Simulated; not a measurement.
2H MoTe₂ was calculated with HSE06-D3(BJ) (PAW).

Rigid layers of the crystal as relaxed at this level are moved apart:

```csv
run,k mesh,layer repeat (Å),energy against free layers (meV/Å²),gap on the mesh (eV)
1,12×12×4,6.78,-60.14,1.025
2,12×12×4,6.98,-57.72,1.198
3,12×12×4,7.38,-48.92,1.341
4,12×12×2,7.98,-34.71,1.510
5,12×12×2,9.98,-9.22,1.732
```

The lowest energy of these points lies at the shortest layer repeat run, 6.78 Å. The layers still attract each other there, so the minimum of the curve lies at a shorter repeat.

Spin–orbit coupling is not included.
